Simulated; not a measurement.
**Molecular dynamics of CH6AlF**

Input:

```yaml
crystal:
  periodic: [false, false, false]
  atoms:
    - { symbol: Al, position_ang: [-0.353441, -1.03765, 0.18765] }
    - { symbol: C, position_ang: [-0.102567, 0.999803, -0.082903] }
    - { symbol: H, position_ang: [-1.125259, -1.738861, -0.999201] }
    - { symbol: H, position_ang: [-0.468117, -1.465479, 1.704259] }
    - { symbol: H, position_ang: [1.171945, -0.013424, -0.275014] }
    - { symbol: F, position_ang: [1.561271, -0.979648, -0.274376] }
    - { symbol: H, position_ang: [0.507721, 1.623417, 0.593438] }
    - { symbol: H, position_ang: [-1.144877, 1.191204, 0.246873] }
    - { symbol: H, position_ang: [-0.046578, 1.420638, -1.100729] }
basis:
  gaussian: { orbitals: def2-SVP }
hamiltonian:
  xc: b3lyp
  dispersion: d4
md:
  timestep: 0.5
  n_steps: 200
  ensemble: nve
  temperature: 300.0
  initial_velocities: maxwell_boltzmann
  seed: 6224
```

Run as:

```bash
$ dft run input.yaml --threads 2 --pin off --max-ram 3072MiB --backend cpu --events-out ev --progress --plain --runs-dir out
```

It starts at the highest image of a converged band. Of that band: A vibrational analysis at the climbing image gives 2 clearly imaginary modes (527i, 112i cm⁻¹): a point of higher order, so a lower path passes nearby.

Output, in part (step lines, the closing report, with atoms numbered from 0):

```
md step     0: t =     0.00 fs  T =   300.0 K  F+E_penalty+E_count = -10444.37618785 eV  E_kin = 0.271446 eV  conserved = -10444.10474185 eV  (22 SCF iters)
[... lines left out ...]
Total energy: -10444.27285158 eV, -383.8199479130 hartree
Atom 0 at    -0.424816    -0.922419     0.192341 Å, force     0.347315     0.409629     0.334622 eV/Å
Atom 1 at    -0.387438     1.050692     0.022818 Å, force    -0.319182    -0.365881    -0.984718 eV/Å
Atom 2 at    -0.872569    -1.884067    -0.979372 Å, force     0.001274    -0.024254    -0.208250 eV/Å
Atom 3 at    -0.426736    -1.426258     1.686312 Å, force     0.033511    -0.255619     0.125460 eV/Å
Atom 4 at     1.895688    -0.844388    -1.243852 Å, force    -0.138254    -0.711512     2.326657 eV/Å
Atom 5 at     1.819311    -1.133156    -0.304287 Å, force    -0.240282     0.731742    -2.261172 eV/Å
Atom 6 at    -0.000824     1.543615     0.913797 Å, force     0.360137     0.188403     0.225542 eV/Å
Atom 7 at    -1.404846     1.447230    -0.134046 Å, force    -0.195264    -0.052062     0.095649 eV/Å
Atom 8 at     0.145649     1.383821    -0.894779 Å, force     0.150746     0.079555     0.346210 eV/Å
Dipole moment:     0.409498     0.143101    -0.493396 e Å
```

The steps, from the saved trajectory:

```csv
time (fs),T (K),potential energy less start (eV),conserved less start (meV/atom)
0.0,300,0.000,0.00
3.0,188,0.102,0.11
6.0,159,0.128,0.04
9.0,104,0.178,0.10
12.0,115,0.168,0.09
15.0,193,0.097,0.03
18.0,157,0.130,0.14
21.0,201,0.090,0.00
24.0,134,0.151,0.12
27.0,150,0.136,0.06
30.0,208,0.082,-0.06
33.0,195,0.096,0.11
36.0,247,0.048,0.02
39.0,335,-0.033,-0.13
42.0,250,0.047,0.15
45.0,290,0.009,0.00
48.0,295,0.004,-0.11
51.0,197,0.094,0.12
54.0,195,0.096,0.12
57.0,245,0.049,-0.08
60.0,198,0.092,0.06
63.0,161,0.128,0.24
66.0,217,0.075,0.00
69.0,221,0.071,-0.04
72.0,158,0.130,0.15
75.0,122,0.162,0.15
78.0,220,0.071,-0.18
81.0,163,0.123,-0.05
84.0,114,0.170,0.15
87.0,184,0.104,-0.09
90.0,238,0.054,-0.18
93.0,152,0.135,0.15
96.0,193,0.098,0.08
99.0,240,0.053,-0.09
```

All steps were run. The conserved energy stayed within 0.25 meV per atom of its start (net change 0.082 meV per atom), so the integration is sound. A run of 0.1 ps of so small a system gives no equilibrium averages. The orbitals stay closed-shell, which can raise the energy where a bond breaks towards radicals; this wasn't checked here.

The step under study would form Al1–F6, C2–H5 and break Al1–C2, H5–F6. These pairs go: Al1–F6 1.97 → 2.31 Å, C2–H5 1.64 → 3.23 Å, Al1–C2 2.07 → 1.98 Å, H5–F6 1.04 → 0.99 Å. In the last frame they stand as before the step (other bonds may differ from the relaxed reactants and products). Also parted: Al1–H5 1.89 → 2.73 Å. It ends as CH5Al + FH. Pairs count as bonded within 1.25 times the sum of covalent radii (0.12 Å more for H–H).

Last frame:

```xyz
9
Properties=species:S:1:pos:R:3
Al -0.425 -0.922 0.192
C -0.387 1.051 0.023
H -0.873 -1.884 -0.979
H -0.427 -1.426 1.686
H 1.896 -0.844 -1.244
F 1.819 -1.133 -0.304
H -0.001 1.544 0.914
H -1.405 1.447 -0.134
H 0.146 1.384 -0.895
```

The run took 3.9 min on 2 threads of Arm Neoverse V1, on a shared host, peak memory 0.14 GiB.
